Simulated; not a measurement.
## Molecular dynamics of AlBFH3

Input file:

```yaml
crystal:
  periodic: [false, false, false]
  atoms:
    - { symbol: B, position_ang: [-0.825783, 0.430401, -0.682173] }
    - { symbol: Al, position_ang: [0.70526, -0.308776, 0.600533] }
    - { symbol: F, position_ang: [1.160073, -1.966565, 0.484291] }
    - { symbol: H, position_ang: [-1.983081, 0.386586, -0.378393] }
    - { symbol: H, position_ang: [-0.57817, 0.943004, -1.735475] }
    - { symbol: H, position_ang: [1.521702, 0.51535, 1.711207] }
basis:
  gaussian: { orbitals: "6-31G" }
hamiltonian:
  xc: b3lyp
md:
  timestep: 1.0
  n_steps: 150
  ensemble: nvt_nose_hoover
  temperature: 1000.0
  initial_velocities: maxwell_boltzmann
  seed: 227387
  nose_hoover: { tau: 20.0, chain_length: 3 }
```

Command:

```bash
$ dft run input.yaml --threads 1 --pin off --max-ram 2048MiB --backend cpu --events-out ev --progress --plain --runs-dir out
```

It starts from a relaxed structure.

Output, in part (one step line in 6, the closing report, with atoms numbered from 0):

```
md step     0: t =     0.00 fs  T =  1000.0 K  F+E_penalty+E_count = -10038.43310644 eV  E_kin = 0.517040 eV  conserved = -10037.91606644 eV  (21 SCF iters)
md step     6: t =     6.00 fs  T =   711.1 K  F+E_penalty+E_count = -10038.27903286 eV  E_kin = 0.367668 eV  conserved = -10037.91483050 eV  (22 SCF iters)
md step    12: t =    12.00 fs  T =   467.6 K  F+E_penalty+E_count = -10038.13407554 eV  E_kin = 0.241775 eV  conserved = -10037.91388511 eV  (23 SCF iters)
md step    18: t =    18.00 fs  T =   717.9 K  F+E_penalty+E_count = -10038.21132404 eV  E_kin = 0.371187 eV  conserved = -10037.91490333 eV  (22 SCF iters)
md step    24: t =    24.00 fs  T =   918.7 K  F+E_penalty+E_count = -10038.19945245 eV  E_kin = 0.475026 eV  conserved = -10037.91462766 eV  (24 SCF iters)
md step    30: t =    30.00 fs  T =   903.8 K  F+E_penalty+E_count = -10038.03189542 eV  E_kin = 0.467300 eV  conserved = -10037.91219883 eV  (22 SCF iters)
md step    36: t =    36.00 fs  T =  1400.5 K  F+E_penalty+E_count = -10038.11975066 eV  E_kin = 0.724089 eV  conserved = -10037.91354269 eV  (22 SCF iters)
md step    42: t =    42.00 fs  T =  1570.2 K  F+E_penalty+E_count = -10038.09271755 eV  E_kin = 0.811873 eV  conserved = -10037.91352582 eV  (22 SCF iters)
md step    48: t =    48.00 fs  T =  1338.5 K  F+E_penalty+E_count = -10037.95562548 eV  E_kin = 0.692033 eV  conserved = -10037.91042705 eV  (23 SCF iters)
md step    54: t =    54.00 fs  T =  1455.7 K  F+E_penalty+E_count = -10038.05772044 eV  E_kin = 0.752655 eV  conserved = -10037.91304330 eV  (22 SCF iters)
md step    60: t =    60.00 fs  T =  1604.4 K  F+E_penalty+E_count = -10038.21237542 eV  E_kin = 0.829553 eV  conserved = -10037.91335283 eV  (22 SCF iters)
md step    66: t =    66.00 fs  T =  1275.7 K  F+E_penalty+E_count = -10038.16854603 eV  E_kin = 0.659579 eV  conserved = -10037.91222158 eV  (23 SCF iters)
md step    72: t =    72.00 fs  T =   893.1 K  F+E_penalty+E_count = -10038.06959411 eV  E_kin = 0.461755 eV  conserved = -10037.91360770 eV  (24 SCF iters)
md step    78: t =    78.00 fs  T =   839.5 K  F+E_penalty+E_count = -10038.09113065 eV  E_kin = 0.434033 eV  conserved = -10037.91335288 eV  (22 SCF iters)
md step    84: t =    84.00 fs  T =   791.4 K  F+E_penalty+E_count = -10038.09845192 eV  E_kin = 0.409165 eV  conserved = -10037.91310021 eV  (24 SCF iters)
md step    90: t =    90.00 fs  T =   858.0 K  F+E_penalty+E_count = -10038.15181937 eV  E_kin = 0.443635 eV  conserved = -10037.91438885 eV  (22 SCF iters)
md step    96: t =    96.00 fs  T =   766.9 K  F+E_penalty+E_count = -10038.10748894 eV  E_kin = 0.396514 eV  conserved = -10037.91412431 eV  (24 SCF iters)
md step   102: t =   102.00 fs  T =   877.3 K  F+E_penalty+E_count = -10038.14943348 eV  E_kin = 0.453604 eV  conserved = -10037.91408129 eV  (24 SCF iters)
md step   108: t =   108.00 fs  T =   971.4 K  F+E_penalty+E_count = -10038.16656973 eV  E_kin = 0.502230 eV  conserved = -10037.91446703 eV  (23 SCF iters)
md step   114: t =   114.00 fs  T =  1003.7 K  F+E_penalty+E_count = -10038.13410969 eV  E_kin = 0.518970 eV  conserved = -10037.91415004 eV  (24 SCF iters)
md step   120: t =   120.00 fs  T =  1358.6 K  F+E_penalty+E_count = -10038.21709601 eV  E_kin = 0.702473 eV  conserved = -10037.91425198 eV  (23 SCF iters)
md step   126: t =   126.00 fs  T =  1727.5 K  F+E_penalty+E_count = -10038.24605203 eV  E_kin = 0.893168 eV  conserved = -10037.91582871 eV  (23 SCF iters)
md step   132: t =   132.00 fs  T =  1373.4 K  F+E_penalty+E_count = -10037.90585910 eV  E_kin = 0.710106 eV  conserved = -10037.91318399 eV  (23 SCF iters)
md step   138: t =   138.00 fs  T =  1571.4 K  F+E_penalty+E_count = -10037.87100786 eV  E_kin = 0.812492 eV  conserved = -10037.91203601 eV  (22 SCF iters)
md step   144: t =   144.00 fs  T =  2356.2 K  F+E_penalty+E_count = -10038.15002905 eV  E_kin = 1.218238 eV  conserved = -10037.91393754 eV  (22 SCF iters)
md step   150: t =   150.00 fs  T =  1883.3 K  F+E_penalty+E_count = -10037.98707679 eV  E_kin = 0.973767 eV  conserved = -10037.91223034 eV  (22 SCF iters)
Total energy: -10037.98732798 eV, -368.8892303110 hartree
Atom 0 at    -0.835731     0.590055    -0.799463 Å, force     0.283686    -0.534233     0.216587 eV/Å
Atom 1 at     0.441607    -0.486733     0.718251 Å, force     0.206916    -0.834112    -0.269716 eV/Å
Atom 2 at     1.578741    -1.766575     0.360483 Å, force    -0.266170     0.430222    -0.597709 eV/Å
Atom 3 at    -1.072609     1.741080    -0.442780 Å, force    -0.129476    -0.618413    -0.699480 eV/Å
Atom 4 at    -1.260315    -0.001130    -1.829734 Å, force     0.355931     0.938755     1.139238 eV/Å
Atom 5 at     0.566478    -0.613067     2.310198 Å, force    -0.450888     0.617781     0.211080 eV/Å
Dipole moment:    -0.432478     0.531080    -0.142894 e Å
```

All steps were run. The conserved energy stayed within 1 meV per atom of its start (net change 0.64 meV per atom), so the integration is sound. The mean temperature of the second half is 23 % above the set value. A run of 0.15 ps of so small a system gives no equilibrium averages. Limits of this set-up: no polarisation functions.

The same pairs are bonded in the first frame and the last. Pairs count as bonded within 1.25 times the sum of covalent radii (0.12 Å more for H–H).

Last frame:

```xyz
6
Properties=species:S:1:pos:R:3
B -0.836 0.590 -0.799
Al 0.442 -0.487 0.718
F 1.579 -1.767 0.360
H -1.073 1.741 -0.443
H -1.260 -0.001 -1.830
H 0.567 -0.613 2.310
```

Time of the run: 2.3 min on 1 thread of Intel(R) Xeon(R) CPU @ 2.60GHz (Ice Lake), on a shared host, peak memory 0.11 GiB.
